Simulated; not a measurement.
Job for the program: R-B2PLYP/def2-TZVPPD on H2O (SMILES O) with ghost functions. Files ending in .json are basis or fitting sets from the Basis Set Exchange.

Input:
```yaml
crystal:
  periodic: [false, false, false]
  atoms:
    - {symbol: O, position_ang: [0.06629290, 0.37067383, -0.00444938]}
    - {symbol: H, position_ang: [0.92963070, 0.60299616, -0.36283647]}
    - {symbol: H, position_ang: [-0.20267787, -0.42895236, -0.46928015]}
basis:
  gaussian:
    orbitals: def2-TZVPPD.json
    ghost_atoms:
      - {symbol: S, position_ang: [0.01292978, 0.05389253, 3.47088444]}
      - {symbol: H, position_ang: [-0.01119700, 0.22813572, 2.13372366]}
      - {symbol: H, position_ang: [-0.89804455, 1.01664524, 3.68249979]}
hamiltonian:
  xc: {name: B2PLYP}
magnetization: {spin_polarized: false}
correlation: {electrons: outside_noble_gas}
scf: {lower_state_search: off}
```

The log:

```
WARN dft: RAYON_NUM_THREADS=1 ignored (pool sized by the plan → 1); use --threads N
Functional definition: B2PLYP
these checks for a lower state are left out or cut short: stability, starts, cluster_reference, orbital_swaps, neighbouring_geometries, increment
integrals: 0.15 GiB planned
901 factors; integrals over basis functions are off by at most 1.2e-3 eV
mean field: 0.42 GiB planned
mean field evaluation 1: about -2074.0532 eV, gradient 4.4e1 eV
mean field evaluation 2: about -2074.0530 eV, gradient 4.4e1 eV
mean field evaluation 4: about -2077.0883 eV, gradient 1.2e0 eV
mean field evaluation 8: about -2077.0920 eV, gradient 6.6e-3 eV
mean field -2077.09195034 eV, -76.3317212714 hartree, gradient 7.4e-6 eV, S^2 0.000000; 0 other end points of the search recorded, 0 dependent functions left out
1 core orbitals not correlated
reference -2077.09206611 eV, -76.3317255260 hartree; 4, 4 occupied and 154, 154 virtual orbitals, 901 factors
second order -8.54576329 eV of doubles, -0.00000000 eV of singles
Total energy: -2079.39942220 eV, -76.4165192983 hartree
Checks for a lower state left out: stability, starts, cluster_reference, orbital_swaps, neighbouring_geometries, increment
```

The calculation finished and met its thresholds.

Cost: around 1.6 core-seconds (rough).
